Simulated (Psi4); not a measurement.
**UCCSD(T)/cc-pVDZ (density fitting with cc-pvqz-jkfit, sweep point 5) run of SiH (SMILES [SiH])**

What is the vertical doublet–quartet gap of SiH at UCCSD(T)/cc-pVDZ (density fitting with cc-pvqz-jkfit, sweep point 5)? Input form: a Python script.

Program for the calculation: Psi4 1.11.

2 further runs of the same task are left out: 2 set aside as unsound or not needed.

## Step 1: The structure to begin with

The species is SiH (2 atoms), meant as a doublet with charge 0. SMILES: `[SiH]`. Geometry: relaxed at GFN2-xTB.

Bond lengths: Si1–H2 1.517 Å.

## Step 2: The energy at UCCSD(T)/cc-pVDZ (density fitting with cc-pvqz-jkfit, sweep point 5)

Input file hsi.py:

```python
import psi4

psi4.set_memory('1600 MB')
psi4.set_num_threads(1)
psi4.set_output_file('hsi.out', False)

geom = psi4.geometry("""
0 2
Si     0.00000000     0.00000000     0.00000000
H      0.00000000     0.00000000     2.86588305
units au
symmetry c1
""")

psi4.set_options({
    'basis': 'cc-pVDZ',
    'reference': 'uhf',
    'puream': True,
    'scf_type': 'df',
    'num_frozen_docc': 5,
    'df_basis_scf': 'cc-pvqz-jkfit',
    'maxiter': 150,
})

E, wfn = psi4.energy("ccsd(t)", return_wfn=True)
print('E =', round(E, 9))
for k, v in sorted(psi4.core.scalar_variables().items()):
    print(f'{k:45s} {v:18.10f}')
```

Run with:

```console
$ python hsi.py
```

hsi.out:

```text
[...]
  Running in c1 symmetry.
[...]
  Nuclear repulsion =    4.885056283088733
[...]
  Multiplicity = 2
[...]
  Nalpha       = 8
  Nbeta        = 7
[...]
    Number of basis functions: 23
[...]
   @DF-UHF iter   1:  -289.42158904572278   -5.92741e-01   3.21181e-03 ADIIS/DIIS
[...]
   @DF-UHF iter  11:  -289.42916699853600   -3.06954e-12   8.78030e-09 DIIS
[...]
   @S^2 Observed:                7.660796972E-01
[...]
    Orbital Energies [Eh]
    ---------------------
    Alpha Occupied:
       1A    -68.808629     2A     -6.153866     3A     -4.262987
       4A     -4.254455     5A     -4.251819     6A     -0.658078
       7A     -0.386078     8A     -0.294466
    Alpha Virtual:
       9A      0.004420    10A      0.175110    11A      0.365568
      12A      0.445859    13A      0.448569    14A      0.480669
      15A      0.509557    16A      0.518379    17A      0.520082
      18A      0.533564    19A      0.631409    20A      0.991928
      21A      1.676908    22A      1.679610    23A      2.152948
[...]
  @DF-UHF Final Energy:  -289.42916699853600
   => Energetics <=
    Nuclear Repulsion Energy =              4.8850562830887325
    One-Electron Energy =                -410.9004800563162689
    Two-Electron Energy =                 116.5862567746915488
    Total Energy =                       -289.4291669985360045
  UHF NO Occupations:
  HONO-2 :    6  A 1.9999170
  HONO-1 :    7  A 1.9920119
[...]
 Multipole Moments:
 ------------------------------------------------------------------------------------
     Multipole            Electronic (a.u.)      Nuclear  (a.u.)        Total (a.u.)
 ------------------------------------------------------------------------------------
 L = 1.  Multiply by 2.5417464519 to convert [e a0] to [Debye]
 Dipole X            :         -0.0000000            0.0000000           -0.0000000
 Dipole Y            :          0.0000000            0.0000000            0.0000000
 Dipole Z            :         -1.2579447            1.3711443            0.1131996
 Magnitude           :                                                    0.1131996
[...]
      * MP2 total energy                      = -289.493985771071095
[...]
      * CCSD total energy                     = -289.518339813839930
[...]
      * CCSD(T) total energy                     = -289.519996880965891
```

Run time: 4.5 s. Hardware: 1 thread of Intel Xeon Platinum 8488C (Sapphire Rapids), shared host; peak memory 0.27 GiB.

## Step 3: The quartet at the same level

Input file job.py:

```python
import psi4

psi4.set_memory('1600 MB')
psi4.set_num_threads(1)
psi4.core.set_output_file('output.dat', False)

molecule = psi4.geometry("""
0 4
Si     0.00000000     0.00000000     0.00000000
H      0.00000000     0.00000000     2.86588305
units bohr
symmetry c1
""")

psi4.set_options({
    'basis': 'cc-pVDZ',
    'reference': 'uhf',
    'puream': True,
    'scf_type': 'df',
    'num_frozen_docc': 5,
    'df_basis_scf': 'cc-pvqz-jkfit',
    'maxiter': 150,
})

e_tot, wfn = psi4.energy('ccsd(t)', molecule=molecule, return_wfn=True)
print('E =', round(e_tot, 9))
```

Run with:

```console
$ python job.py
```

output.dat:

```text
[...]
  Running in c1 symmetry.
[...]
  Nuclear repulsion =    4.885056283088733
[...]
  Multiplicity = 4
[...]
  Nalpha       = 9
  Nbeta        = 6
[...]
    Number of basis functions: 23
[...]
   @DF-UHF iter   1:  -289.38131373201651   -5.52465e-01   3.70599e-03 DIIS/ADIIS
[...]
   @DF-UHF iter  11:  -289.39394126072858   -2.44427e-12   9.90059e-09 DIIS
[...]
   @S^2 Observed:                3.752505141E+00
[...]
    Orbital Energies [Eh]
    ---------------------
    Alpha Occupied:
       1A    -68.813653     2A     -6.164643     3A     -4.273269
       4A     -4.273269     5A     -4.266714     6A     -0.723027
       7A     -0.470183     8A     -0.319750     9A     -0.319750
    Alpha Virtual:
      10A      0.134978    11A      0.351597    12A      0.404271
      13A      0.429369    14A      0.429369    15A      0.475819
      16A      0.475819    17A      0.477856    18A      0.477856
      19A      0.589241    20A      0.945028    21A      1.633131
      22A      1.633131    23A      2.111314
[...]
  @DF-UHF Final Energy:  -289.39394126072858
   => Energetics <=
    Nuclear Repulsion Energy =              4.8850562830887325
    One-Electron Energy =                -410.7230067336554384
    Two-Electron Energy =                 116.4440091898381127
    Total Energy =                       -289.3939412607286386
  UHF NO Occupations:
  HONO-2 :    7  A 1.0000000
  HONO-1 :    8  A 1.0000000
[...]
 Multipole Moments:
 ------------------------------------------------------------------------------------
     Multipole            Electronic (a.u.)      Nuclear  (a.u.)        Total (a.u.)
 ------------------------------------------------------------------------------------
 L = 1.  Multiply by 2.5417464519 to convert [e a0] to [Debye]
 Dipole X            :         -0.0000000            0.0000000           -0.0000000
 Dipole Y            :          0.0000000            0.0000000            0.0000000
 Dipole Z            :         -1.5024843            1.3711443           -0.1313399
 Magnitude           :                                                    0.1313399
[...]
      * MP2 total energy                      = -289.443818478277308
[...]
      * CCSD total energy                     = -289.461360897211193
[...]
      * CCSD(T) total energy                     = -289.462945372194156
```

The script printed:

```text
E = -289.462945372
```

It took 4.8 s on 1 thread of Intel Xeon Platinum 8488C (Sapphire Rapids), shared host; peak memory 0.27 GiB.

## Step 4: Outcome

Level: UCCSD(T)/cc-pVDZ (density fitting with cc-pvqz-jkfit, sweep point 5), 5 core orbitals frozen.

```
                                                           quantity          value
                                              doublet: total energy  -289.52000 Eh
doublet: HOMO energy (Hartree–Fock orbitals) (highest over α and β)       -8.01 eV
 doublet: LUMO energy (Hartree–Fock orbitals) (lowest over α and β)        0.12 eV
               doublet: correlation energy (5 core orbitals frozen)      -90.8 mEh
                                            doublet: (T) correction      -1.66 mEh
                         doublet: ⟨S²⟩ of the reference determinant          0.766
                                             doublet: T1 diagnostic          0.023
                                              quartet: total energy  -289.46295 Eh
quartet: HOMO energy (Hartree–Fock orbitals) (highest over α and β)       -8.70 eV
 quartet: LUMO energy (Hartree–Fock orbitals) (lowest over α and β)       -0.40 eV
               quartet: correlation energy (5 core orbitals frozen)      -69.0 mEh
                                            quartet: (T) correction      -1.58 mEh
                         quartet: ⟨S²⟩ of the reference determinant          3.753
                                             quartet: T1 diagnostic          0.040
                   vertical energy of the quartet above the doublet       1.552 eV
```

**Reading.** At this shape the quartet lies 1.55 eV (36 kcal/mol) above the doublet. The triples (doublet) make up 1.8 % of the correlation energy. The triples (quartet) make up 2.3 % of the correlation energy.
